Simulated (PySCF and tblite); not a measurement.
Results of a calculation; reference values are marked as such.
C4H8, numbered as in [CH2:1]=[CH:2][CH2:3][CH3:4]. The ensemble was built from 90 distance-geometry starts (ETKDG and KDG, MMFF94s, GFN2-xTB) and rests on PBE0-D3(BJ)/def2-SVP geometries. Free energies are PBE0-D3(BJ)/def2-TZVP single points with GFN2-xTB rigid-rotor and vibrational terms (modes under about 100 cm⁻¹ blended into free rotors). Symmetry numbers and mirror images are counted. Conformers within 4 kcal/mol (GFN2-xTB free energy) were kept, 5 at most. GIAO shieldings: PBE0/pcSseg-1. Shifts are against TMS (¹H), TMS (¹³C) at the same level. Run with PySCF (density fitting) and tblite.

Torsions listed: C1–C2–C3–C4. Of a mirror pair one member is shown.

```csv
conformer,shape,point group,mirror pair,ΔE(DFT),Δ(G−E) at 323.15 K,δ C4 (ppm)
1,0°,Cs,no,0.00,0.00,10.6
2,-120°,C1,yes,0.08,-0.18,16.5
```

Energies in kcal/mol; the thermal term leaves out symmetry numbers and mirror images.

Question: Work out the weights at 323.15 K and the ¹³C shift of C4 under fast exchange.

Answer: RT = 0.642 kcal/mol. Each conformer gets RT ln(σ/g), with σ the rotational symmetry number and g = 2 for a mirror pair: 1: σ = 1, g = 1, G = 0.00 + 0.00 + 0.00 = 0.00, 0.54 above the lowest, exp(−ΔG/RT) = 0.428; 2: σ = 1, g = 2, G = 0.08 − 0.18 − 0.45 = -0.54, 0.00 above the lowest, exp(−ΔG/RT) = 1.000. The sum is 1.428, so the weights are 30.0, 70.0 %. The averaged shift is 14.7 ppm. At 298.15 K it is 14.7 ppm. At 298.15 K the leading conformer alone gives 16.5 ppm and bare DFT energies give 13.4 ppm.

Time and hardware: the run behind this (12 atoms in its input) needed 21 s on one thread of Arm Neoverse V1. The host was shared with other jobs, which can slow a run.
